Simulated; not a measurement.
TlBiS2:
```xyz
4
Lattice="2.0265 1.1700 7.0979 -2.0265 1.1700 7.0979 0.0000 -2.3400 7.0979" Properties=species:S:1:pos:R:3 pbc="T T T"
Tl     0.0000     0.0000    10.6469
Bi     0.0000     0.0000     0.0000
S      0.0000     0.0000     5.5373
S      0.0000     0.0000    15.7565
```

Relaxed with LDA. Special points in fractions of this cell's reciprocal vectors: Γ (0.000, 0.000, 0.000); T (0.500, 0.500, 0.500); H2 (0.815, 0.185, 0.500); H0 (0.500, -0.185, 0.185); L (0.500, 0.000, 0.000); S0 (0.342, -0.342, 0.000); S2 (0.658, 0.000, 0.342); F (0.500, 0.000, 0.500).

Question: List the band energies nearest the Fermi level at these points for LDA in a plane-wave PAW code.

Answer: In eV from the Fermi level; about four levels below and three above (degenerate sets whole), none deeper than 8.9 eV; points with the same levels are listed once.

```csv
k,below,above
Γ,-2.55 -2.55 -1.92 -1.92 -0.02,0.02 1.54 1.54
T,-2.05 -2.05 -1.93 -0.87,1.16 1.89 1.89
H2,-3.76 -2.83 -1.85 -1.61,2.09 2.22 3.35
L,-3.40 -2.46 -2.42 -2.39,2.17 2.73 3.08
S0,-3.91 -2.79 -2.04 -1.17,1.51 2.65 3.19
F,-3.94 -1.98 -1.93 -0.19,0.13 1.53 2.00
```

Space group R-3m. A phase with this formula and space group has been measured at room temperature (as given in COD 2209681: Acta Crystallographica Section E 62, i163 (2006)). The cell was relaxed with LDA under the symmetry of its start; whether a distortion lowers the energy is not shown. On the k-mesh this run has a small gap of 0.04 eV, and the Fermi level lies inside it. Spin–orbit coupling is left out wherever it is not named.

Potentials: the later of the program's two PAW sets.
